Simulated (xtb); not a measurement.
CH2F2, charge -1, doublet, at the geometry of the source list (a state made from the parent by changing its charge; the spin is typed, not shown lowest); xtb with GFN2-xTB with ALPB(ether).

xtb was given this input:
```
$ xtb mol.xyz --gfn 2 --chrg -1 --uhf 1 --alpb ether --json

# file mol.xyz
5

F     -1.06630000    -0.74440000    -0.06750000
C     -0.00230000     0.07460000     0.00820000
F      1.10940000    -0.67610000    -0.08880000
H     -0.00830000     0.57280000     0.98710000
H     -0.03250000     0.77310000    -0.83900000
```

It wrote (shortened):

```
   ID    Z sym.   atoms
    1    9 F      1, 3
    2    6 C      2
    3    1 H      4, 5

           -------------------------------------------------
          |                Calculation Setup                |
           -------------------------------------------------

           -------------------------------------------------
          |                 G F N 2 - x T B                 |
           -------------------------------------------------

      * Solvation model:               ALPB
        Solvent                        ether
        Parameter file                 internal GFN2-xTB/ALPB
        Dielectric constant                4.3300E+00
        Reference state                gsolv [1 M gas/solution]
        Free energy shift                  4.9534E-03 Eh       3.1083E+00 kcal/mol
        Temperature                        2.9815E+02 K
        Density                            7.1300E-01 kg/L
        Solvent mass                       7.4120E+01 g/mol
        Interaction kernel             P16
        Born radius scaling (c1)           1.5847E+00
        Born radii integrator          GBOBC
        Born offset                        0.0000E+00 a0       0.0000E+00 AA
        H-bond correction              true
        Ion screening                  false
        Surface tension                    1.0000E-05 Eh       1.5569E+01 dyn/cm
        Grid points                               230 per atom

          ...................................................
          :                      SETUP                      :
          :.................................................:
          :  # basis functions                  14          :
          :  # atomic orbitals                  14          :
          :  # shells                            8          :
          :  # electrons                        21          :
          :  max. iterations                   250          :
          :  Hamiltonian                  GFN2-xTB          :
          :  restarted?                      false          :
          :  GBSA solvation                   true          :
          :  PC potential                    false          :
          :  electronic temp.          300.0000000     K    :
          :  accuracy                    1.0000000          :
          :  -> integral cutoff          0.2500000E+02      :
          :  -> integral neglect         0.1000000E-07      :
          :  -> SCF convergence          0.1000000E-05 Eh   :
[...]
         :: total energy             -12.479962020083 Eh    ::
[...]
        13                          0.2227793               6.0621
        14                          0.2892555               7.8710
      -------------------------------------------------------------
                  HL-Gap            0.0014770 Eh            0.0402 eV
             Fermi-level            0.0559318 Eh            1.5220 eV

     #   Z          covCN         q      C6AA      α(0)
     1   9 F        0.785    -0.375    13.204     4.292
     2   6 C        3.414     0.195    20.274     6.913
     3   9 F        0.785    -0.375    13.214     4.294
     4   1 H        0.923    -0.222    12.662     5.565
     5   1 H        0.923    -0.222    12.673     5.567

 Mol. C6AA /au·bohr⁶  :        350.439877
 Mol. C8AA /au·bohr⁸  :       6140.068736
 Mol. α(0) /au        :         26.631321

Wiberg/Mayer (AO) data.
largest (>0.10) Wiberg bond orders for each atom

 ---------------------------------------------------------------------------
     #   Z sym  total        # sym  WBO       # sym  WBO       # sym  WBO
 ---------------------------------------------------------------------------
     1   9 F    0.834 --     2 C    0.769
     2   6 C    3.088 --     4 H    0.776     5 H    0.776     1 F    0.769
                             3 F    0.767
     3   9 F    0.832 --     2 C    0.767
     4   1 H    0.841 --     2 C    0.776
     5   1 H    0.840 --     2 C    0.776
 ---------------------------------------------------------------------------

Topologies differ in total number of bonds
Writing topology from bond orders to xtbtopo.mol

molecular dipole:
                 x           y           z       tot (Debye)
 q only:       -0.016       0.468       0.052
   full:       -0.015       0.378       0.042       0.966
molecular quadrupole (traceless):
                xx          xy          yy          xz          yz          zz
 q only:       -1.454      -0.049       0.175       0.031      -0.121       1.279
  q+dip:       -2.512      -0.076       0.072       0.057      -0.261       2.440
   full:       -2.369      -0.078       0.189       0.052      -0.219       2.180

           -------------------------------------------------
          | TOTAL ENERGY              -12.479962020083 Eh   |
          | GRADIENT NORM               0.507324413993 Eh/α |
          | HOMO-LUMO GAP               0.040190224315 eV   |
           -------------------------------------------------

normal termination of xtb
```
